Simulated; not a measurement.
# Two structures, one formula

Two relaxed structures of C2H2OS, singlet (PBE0-D4/def2-TZVP; forces vanish, vibrations not checked).

A:

```xyz
6
angstrom
O 0.6407 0.6968 -0.7429
C 0.1533 0.2284 0.2452
C -0.4029 -1.1623 0.3396
S -0.1306 -2.3169 -0.7364
H -1.0069 -1.3469 1.2317
H 0.0738 0.8147 1.1845
```

B:

```json
{"atom": "O1", "x (Å)": "0.5757", "y (Å)": "1.3393", "z (Å)": "-0.2614"}
{"atom": "C2", "x (Å)": "-0.2677", "y (Å)": "-2.3759", "z (Å)": "-0.4539"}
{"atom": "C3", "x (Å)": "-0.2174", "y (Å)": "-1.2092", "z (Å)": "0.0168"}
{"atom": "S4", "x (Å)": "-0.5001", "y (Å)": "0.3146", "z (Å)": "0.4512"}
{"atom": "H5", "x (Å)": "0.2230", "y (Å)": "1.5728", "z (Å)": "-1.1310"}
{"atom": "H6", "x (Å)": "0.1525", "y (Å)": "0.4449", "z (Å)": "1.6347"}
```

Program: an electronic-structure code. Basis: def2-TZVPP. Cores are frozen in the correlated methods. B3LYP uses VWN-RPA correlation.

Which structure is lower at CCSD(T), and by how much? (To be estimated.)

The calculation gives: A, by 95.74 kcal/mol (electronic energy, against the other). By their contacts, A is C₂H₂OS (O=CC=S) and B is C₂H₂OS ([C][C][SH][OH]).

All methods give the same order:

```json
{"method": "PBE-D4", "E(B) − E(A) (kcal/mol)": "89.92"}
{"method": "r2SCAN-D4", "E(B) − E(A) (kcal/mol)": "90.19"}
{"method": "PBE0-D4", "E(B) − E(A) (kcal/mol)": "92.89"}
{"method": "B3LYP-D4", "E(B) − E(A) (kcal/mol)": "92.36"}
{"method": "wB97M-V", "E(B) − E(A) (kcal/mol)": "92.40"}
{"method": "HF", "E(B) − E(A) (kcal/mol)": "98.46"}
{"method": "MP2", "E(B) − E(A) (kcal/mol)": "95.28"}
{"method": "CCSD", "E(B) − E(A) (kcal/mol)": "97.40"}
{"method": "CCSD(T)", "E(B) − E(A) (kcal/mol)": "95.74"}
```

T1 diagnostic: at most 0.018. The restricted Hartree–Fock reference is unstable towards an unrestricted one at one or more of these structures.

Labels in which every atom is bracketed show which atoms are joined, not bond orders.

For scale, one of the runs: CCSD(T)/def2-TZVPP, 163 basis functions, launched by `dft run in.yaml --threads 2 --pin off --events-out ev --progress --plain --max-ram 4352MiB`. Time: 25 s of wall clock on 2 CPU threads of an Arm Neoverse V2; the host was shared. Peak host memory: 1.3 GiB.
